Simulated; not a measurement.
Input file:

```yaml
crystal:
  periodic: [false, false, false]
  atoms:
    - {symbol: Al, position_ang: [0.063061, -0.052480, 1.390701]}
    - {symbol: C, position_ang: [-0.101813, 0.365964, -0.479182]}
    - {symbol: F, position_ang: [-0.025193, -0.156828, -1.672138]}
basis:
  gaussian: {orbitals: cc-pVDZ}
magnetization: {spin_polarized: true, initial_magnetization: 0}
hamiltonian: {xc: {name: PBE}}
correlation: {method: rpa, electrons: outside_noble_gas}
```

```sh
$ dft run in.yaml --threads 1 --pin off --events-out ev --progress --plain --max-ram 2393MiB
```

Log:

```
442 factors; integrals over basis functions are off by at most 8.0e-4 eV
mean field evaluation 1: about -10327.5456 eV, gradient 4.0e1 eV
mean field evaluation 2: about -10327.5418 eV, gradient 4.0e1 eV
mean field evaluation 4: about -10323.2682 eV, gradient 4.5e1 eV
mean field evaluation 8: about -10338.4191 eV, gradient 2.3e0 eV
mean field evaluation 16: about -10338.4611 eV, gradient 7.6e-5 eV
mean field evaluation 32: about -10339.0939 eV, gradient 1.7e-8 eV
mean field evaluation 64: about -10339.0938 eV, gradient 8.2e-2 eV
mean field evaluation 96: about -10337.2907 eV, gradient 3.8e0 eV
mean field evaluation 128: about -10339.0883 eV, gradient 2.9e-2 eV
mean field evaluation 160: about -10338.2273 eV, gradient 1.0e0 eV
mean field evaluation 192: about -10339.0932 eV, gradient 2.0e-2 eV
mean field evaluation 224: about -10328.5086 eV, gradient 1.1e1 eV
mean field evaluation 256: about -10329.8992 eV, gradient 3.4e0 eV
mean field -10339.09390039 eV, -379.9546927499 hartree, gradient 1.7e-8 eV, S^2 1.006289; 15 other end points of the search recorded, 0 dependent functions left out
7 core orbitals not correlated: weight in the atoms' cores, before any rotation towards them, 1.000 or more for the frozen orbitals, at most 0.000 for the correlated occupied ones
reference -10314.72815336 eV, -379.0592680621 hartree; 7, 7 occupied and 32, 32 virtual orbitals, 442 factors
Total energy: -10329.65787944 eV, -379.6079253760 hartree
```

Ran on 1 thread of Arm Neoverse V1, shared host: 21 s wall, 0.15 GiB peak host memory.
